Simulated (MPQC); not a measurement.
# HCN (SMILES C#N) at 6 levels

We compute a comparison of 6 runs (HF/STO-3G, HF/def2-SVP, HF/pcseg-2, PBE0/6-31G, BLYP/6-311+G**, MP2/6-31G**) of HCN. 

The results are computed with MPQC 2.3.1.

2 further runs of the same task are left out: 1 that didn't finish, 1 set aside as unsound or not needed.

### Step 1. The system as given

HCN has 3 atoms, charge 0, and is taken as a singlet. As SMILES, `C#N`. The shape is that of a PBE0-D4/def2-TZVP optimisation.

Bond lengths: C1–N2 1.146 Å, C1–H3 1.069 Å. Angles: N2–C1–H3 180.0°.

### Step 2. Energy and gradient at HF/STO-3G (run 1)

job.in reads:

```
% CHN
molecule<Molecule>: (
  symmetry = c1
  unit = angstrom
  { atoms geometry } = {
    C  [ -0.005600 -0.024400 -0.005600 ]
    N  [ 0.252000 1.061000 0.255200 ]
    H  [ -0.246400 -1.036600 -0.249500 ]
  }
)
basis<GaussianBasisSet>: (
  name = "STO-3G"
  molecule = $:molecule
  basisdir = "."
  puream = yes
)
mpqc: (
  checkpoint = no
  savestate = no
  restart = no
  do_energy = yes
  do_gradient = yes
  optimize = no
  mole<CLHF>: (
    molecule = $:molecule
    basis = $:basis
    total_charge = 0
    memory = 1000000000
    print_evals = yes
    print_npa = yes
    maxiter = 120
    value_accuracy = 1e-08
    guess_wavefunction<CLHF>: (
      molecule = $:molecule
      total_charge = 0
      memory = 1000000000
      value_accuracy = 1e-3
      basis<GaussianBasisSet>: (
        name = "STO-3G"
        molecule = $:molecule
      )
    )
  )
)
```

The basis set STO-3G is read from a file made from the Basis Set Exchange's data (not shown).

The run is started by

```bash
$ mpqc -o job.out job.in
```

What it wrote:

```text
MPQC: Massively Parallel Quantum Chemistry
[...]
      CLSCF::init: total charge = 0
[...]
      nbasis = 11
[...]
      iter     1 energy =  -91.5529797251 delta = 5.28495e-01
[...]
  LUMO is     8   A =   0.352803
  total scf energy =  -91.6750380159
[...]
Value of the MolecularEnergy:  -91.6750380159
  Gradient of the MolecularEnergy:
      1    0.0053646189
      2    0.0223797507
      3    0.0054413557
      4   -0.0055464957
      5   -0.0232610492
      6   -0.0056203135
      7    0.0001818768
      8    0.0008812986
      9    0.0001789578
  Function Parameters:
    value_accuracy    = 5.303426e-09 (1.000000e-08) (computed)
[...]
      symmetry = c1
[...]
```

Wall time 0.14 s (1 thread of Arm Neoverse V2, shared host).

### Step 3. Energy and forces at HF/def2-SVP (run 2)

input.in reads:

```
molecule<Molecule>: (
  symmetry = c1
  unit = bohr
  { atoms geometry } = {
    C  [ -0.01058247  -0.04610932  -0.01058247 ]
    N  [ 0.47621098   2.00499942   0.48225811 ]
    H  [ -0.46562852  -1.95889010  -0.47148667 ]
  }
)
basis<GaussianBasisSet>: (
  name = "def2-SVP"
  molecule = $:molecule
  basisdir = "."
  puream = yes
)
mpqc: (
  checkpoint = no
  savestate = no
  restart = no
  do_energy = yes
  do_gradient = yes
  optimize = no
  mole<CLHF>: (
    molecule = $:molecule
    basis = $:basis
    total_charge = 0
    memory = 1000000000
    print_evals = yes
    print_npa = yes
    maxiter = 120
    value_accuracy = 1e-08
    guess_wavefunction<CLHF>: (
      molecule = $:molecule
      total_charge = 0
      memory = 1000000000
      value_accuracy = 1e-3
      basis<GaussianBasisSet>: (
        name = "3-21G"
        molecule = $:molecule
      )
    )
  )
)
```

The basis set def2-SVP is read from a file made from the Basis Set Exchange's data (not shown).

The run is started by

```bash
$ mpqc -o input.out input.in
```

What it wrote:

```text
MPQC: Massively Parallel Quantum Chemistry
[...]
      CLSCF::init: total charge = 0
[...]
      nbasis = 20
[...]
      iter     1 energy =  -91.7867515790 delta = 2.35928e-01
[...]
  LUMO is     8   A =   0.175599
  total scf energy =  -92.8008092277
[...]
Value of the MolecularEnergy:  -92.8008092277
  Gradient of the MolecularEnergy:
      1   -0.0094653746
      2   -0.0400611494
      3   -0.0095749075
      4    0.0093669504
      5    0.0395545497
      6    0.0094793996
      7    0.0000984242
      8    0.0005065997
      9    0.0000955079
  Function Parameters:
    value_accuracy    = 9.417857e-10 (1.000000e-08) (computed)
[...]
      symmetry = c1
[...]
```

Run time: 0.3 s. Hardware: 1 thread of Arm Neoverse V2, shared host.

Runs 3 to 5 aren't shown in full; the table further down has their settings and results.

### Step 4. Energy and forces at MP2/6-31G(d,p) (spherical functions) (run 6)

job.in reads:

```
% emacs should use -*- KeyVal -*- mode
molecule<Molecule>: (
  symmetry = c1
  unit = bohr
  { atoms geometry } = {
    C  [ -0.01058247  -0.04610932  -0.01058247 ]
    N  [ 0.47621098   2.00499942   0.48225811 ]
    H  [ -0.46562852  -1.95889010  -0.47148667 ]
  }
)
basis<GaussianBasisSet>: (
  name = "6-31G**"
  molecule = $:molecule
  basisdir = "."
  puream = yes
)
mpqc: (
  checkpoint = no
  savestate = no
  restart = no
  do_energy = yes
  do_gradient = yes
  optimize = no
  mole<MBPT2>: (
    molecule = $:molecule
    basis = $:basis
    memory = 1000000000
    method = mp
    nfzc = 2
    reference<CLHF>: (
      molecule = $:molecule
      basis = $:basis
      total_charge = 0
      memory = 1000000000
      print_evals = yes
      maxiter = 120
      value_accuracy = 1e-08
      guess_wavefunction<CLHF>: (
        molecule = $:molecule
        total_charge = 0
        memory = 1000000000
        value_accuracy = 1e-3
        basis<GaussianBasisSet>: (
          name = "STO-3G"
          molecule = $:molecule
        )
      )
    )
  )
)
```

The basis set 6-31G** is read from a file made from the Basis Set Exchange's data (not shown).

The run is started by

```bash
$ mpqc job.in > job.out
```

What it wrote:

```text
MPQC: Massively Parallel Quantum Chemistry
[...]
      CLSCF::init: total charge = 0
[...]
      nbasis = 11
[...]
      iter     1 energy =  -91.5529796861 delta = 5.28495e-01
[...]
  LUMO is     8   A =   0.198195
  total scf energy =  -92.8761470913
[...]
  MP2 correlation energy [au]:         -0.283380573310
  MP2 energy [au]:                    -93.159527664629
[...]
Value of the MolecularEnergy:  -93.1595276646
  Gradient of the MolecularEnergy:
      1    0.0180032991
      2    0.0757093202
      3    0.0182335979
      4   -0.0172026030
      5   -0.0724158211
      6   -0.0174193409
      7   -0.0008006961
      8   -0.0032934991
      9   -0.0008142570
[...]
        symmetry = c1
[...]
```

Run time: 0.72 s. Hardware: 1 thread of Arm Neoverse V2, shared host.

### Step 5. The series

```tsv
run	level	starting guess	integration grid	energy (Eh)	HOMO energy (eV)	LUMO energy (eV)	HOMO–LUMO gap (eV)	wall time
1	HF/STO-3G	STO-3G	–	-91.675038	-12.13	9.60	21.73	0.14 s
2	HF/def2-SVP	3-21G	–	-92.800809	-13.60	4.78	18.37	0.3 s
3	HF/pcseg-2	STO-3G	–	-92.906772	-13.59	2.56	16.15	5.1 s
4	PBE0/6-31G	STO-3G	xfine	-93.275154	-10.44	0.82	11.26	1.8 s
5	BLYP/6-311+G**	STO-3G	xfine	-93.433765	-8.95	-0.92	8.03	8.4 s
6	MP2/6-31G** (spherical functions)	STO-3G	–	-93.159528	-13.41	5.39	18.80	0.72 s
```

### Step 6. What came out

| quantity | value |
| --- | --- |
| run 6: total energy | -93.15953 Eh |
| run 6: HOMO energy (Hartree–Fock orbitals) | -13.41 eV |
| run 6: LUMO energy (Hartree–Fock orbitals) | 5.39 eV |
| run 6: HOMO–LUMO gap (Hartree–Fock orbitals) | 18.80 eV |
| run 6: correlation energy (2 core orbitals frozen) | -283.4 mEh |
| run 6: largest force on an atom | 4.110 eV/Å |

Over runs 1, 2, 3, 4, 5 the HOMO–LUMO gap runs from 8.03 eV (BLYP/6-311+G**) to 21.73 eV (HF/STO-3G). The two ends differ in method and basis. Totals of different functionals can't be ranked against each other. In run 1 the basis is minimal, so the values are rough. All runs together took 17 s, the longest 8.4 s.
